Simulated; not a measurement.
Surface energy of the (110) face (lowest termination tried) of zinc-blende AlN (metastable phase) at several levels of theory

No measured value is used here.

| level (code) | value (J/m²) |
|---|---|
| PBE | 2.22 |
| PBEsol | ___ |
| r²SCAN | 2.52 |

### Question
Complete the blanks.

### Answer

- PBEsol, value (J/m²): 2.43

Computed faces are unreconstructed. Each level is taken at its own relaxed cell. The program's density-functional and Hartree–Fock values are scalar-relativistic unless marked +SOC, with PAW data made under PBE.
